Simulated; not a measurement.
Born–Oppenheimer molecular dynamics of C4H3S + FH (10 atoms, charge -1, multiplicity 1). It starts from a relaxed structure.

These are results of RKS PBE0-D4/STO-3G, not measurements.

```
ensemble                      : NVE (velocity Verlet)
time step                     : 1 fs
steps asked                   : 600
starting velocities drawn for : 500 K
seed                          : 197186
```

Frames 10 fs apart, positions in Å.

Velocities at 480.0 fs (Å/ps):

```
F 1.38 -1.69 2.26
C 1.80 -3.81 3.09
C -3.44 -3.15 -5.04
C -2.34 -0.42 -3.37
S -1.75 6.19 -1.03
C 1.27 -5.17 5.15
H 18.70 -24.31 8.85
H 12.81 3.16 -9.55
H 18.49 -10.39 6.24
H 11.81 15.98 -13.23
```

```xyz
10
Properties=species:S:1:pos:R:3 time_fs=480.0 energy_less_start_eV=0.228 T=284
F -1.043 -0.631 -3.377
C 0.356 0.553 1.363
C -0.179 0.913 0.009
C -0.317 -0.114 -0.885
S 0.338 -1.592 -0.061
C 0.682 -0.758 1.429
H 0.428 1.212 2.231
H -0.372 1.916 -0.360
H -0.798 -0.320 -2.421
H 1.158 -1.222 2.258
10
Properties=species:S:1:pos:R:3 time_fs=490.0 energy_less_start_eV=0.258 T=256
F -1.028 -0.645 -3.356
C 0.357 0.535 1.342
C -0.186 0.885 0.022
C -0.319 -0.143 -0.919
S 0.318 -1.537 -0.073
C 0.693 -0.794 1.458
H 0.590 1.212 2.163
H -0.377 1.943 -0.158
H -0.693 -0.480 -2.404
H 1.218 -1.263 2.242
10
Properties=species:S:1:pos:R:3 time_fs=500.0 energy_less_start_eV=0.338 T=181
F -1.013 -0.666 -3.354
C 0.382 0.535 1.319
C -0.180 0.866 0.071
C -0.292 -0.113 -0.886
S 0.304 -1.535 -0.084
C 0.694 -0.786 1.433
H 0.547 1.378 1.970
H -0.608 1.860 -0.049
H -0.813 -0.367 -2.384
H 1.090 -1.347 2.223
10
Properties=species:S:1:pos:R:3 time_fs=510.0 energy_less_start_eV=0.221 T=291
F -1.007 -0.682 -3.357
C 0.423 0.578 1.364
C -0.221 0.922 0.072
C -0.307 -0.075 -0.885
S 0.302 -1.580 -0.097
C 0.700 -0.771 1.404
H 0.541 1.148 2.285
H -0.602 1.925 -0.160
H -0.750 -0.350 -2.412
H 1.046 -1.269 2.270
10
Properties=species:S:1:pos:R:3 time_fs=520.0 energy_less_start_eV=0.273 T=239
F -1.001 -0.691 -3.361
C 0.394 0.569 1.372
C -0.216 0.969 0.097
C -0.338 -0.057 -0.877
S 0.305 -1.605 -0.100
C 0.713 -0.751 1.382
H 0.503 1.190 2.264
H -0.371 2.042 -0.104
H -0.707 -0.453 -2.404
H 1.132 -1.279 2.208
10
Properties=species:S:1:pos:R:3 time_fs=530.0 energy_less_start_eV=0.310 T=204
F -0.992 -0.699 -3.364
C 0.337 0.541 1.348
C -0.159 0.920 0.092
C -0.355 -0.042 -0.841
S 0.300 -1.571 -0.094
C 0.733 -0.783 1.382
H 0.556 1.341 2.054
H -0.423 1.973 -0.103
H -0.853 -0.321 -2.412
H 1.235 -1.304 2.185
10
Properties=species:S:1:pos:R:3 time_fs=540.0 energy_less_start_eV=0.279 T=233
F -0.989 -0.694 -3.357
C 0.388 0.516 1.377
C -0.166 0.907 0.051
C -0.372 -0.118 -0.898
S 0.287 -1.519 -0.096
C 0.732 -0.787 1.423
H 0.631 1.139 2.249
H -0.589 1.925 -0.082
H -0.750 -0.415 -2.398
H 1.254 -1.299 2.243
10
Properties=species:S:1:pos:R:3 time_fs=550.0 energy_less_start_eV=0.226 T=285
F -0.989 -0.688 -3.363
C 0.447 0.547 1.354
C -0.217 0.876 0.066
C -0.355 -0.103 -0.876
S 0.288 -1.523 -0.098
C 0.717 -0.796 1.426
H 0.480 1.254 2.204
H -0.533 1.927 -0.110
H -0.735 -0.477 -2.388
H 1.152 -1.405 2.254
10
Properties=species:S:1:pos:R:3 time_fs=560.0 energy_less_start_eV=0.306 T=210
F -0.988 -0.685 -3.373
C 0.421 0.565 1.311
C -0.229 0.906 0.131
C -0.346 -0.075 -0.853
S 0.303 -1.577 -0.093
C 0.705 -0.766 1.395
H 0.591 1.346 2.076
H -0.451 1.965 -0.107
H -0.842 -0.293 -2.432
H 1.071 -1.341 2.292
10
Properties=species:S:1:pos:R:3 time_fs=570.0 energy_less_start_eV=0.363 T=156
F -0.994 -0.666 -3.376
C 0.393 0.568 1.369
C -0.224 0.958 0.060
C -0.367 -0.072 -0.864
S 0.310 -1.611 -0.085
C 0.711 -0.750 1.384
H 0.782 1.175 2.213
H -0.552 2.012 -0.073
H -0.720 -0.433 -2.407
H 1.211 -1.210 2.296
10
Properties=species:S:1:pos:R:3 time_fs=580.0 energy_less_start_eV=0.228 T=286
F -0.995 -0.646 -3.375
C 0.374 0.565 1.351
C -0.179 0.925 0.052
C -0.373 -0.099 -0.870
S 0.304 -1.593 -0.069
C 0.731 -0.762 1.398
H 0.489 1.304 2.173
H -0.616 1.908 -0.209
H -0.788 -0.413 -2.388
H 1.368 -1.323 2.151
10
Properties=species:S:1:pos:R:3 time_fs=590.0 energy_less_start_eV=0.303 T=213
F -1.000 -0.624 -3.374
C 0.375 0.549 1.307
C -0.187 0.841 0.044
C -0.353 -0.170 -0.868
S 0.296 -1.552 -0.059
C 0.755 -0.751 1.408
H 0.367 1.308 2.104
H -0.433 1.907 -0.081
H -0.839 -0.308 -2.409
H 1.253 -1.265 2.281
```

Of the whole run (600 fs, mean temperature of the second half 246 K): The conserved energy stayed within 0.87 meV per atom of its start (net change 0.45 meV per atom), so the integration is sound. The temperature averaged 0.49 of the 500 K drawn at the start: a run that starts near a minimum puts about half its kinetic energy into the potential. A run of 0.6 ps of so small a system gives no equilibrium averages. Limits of this set-up: minimal basis, an anion without diffuse functions, the dipole of an ion depends on the origin.

Time of the run: 27 min on 1 thread of Arm Neoverse N1, with other jobs on the host, peak memory 0.21 GiB.
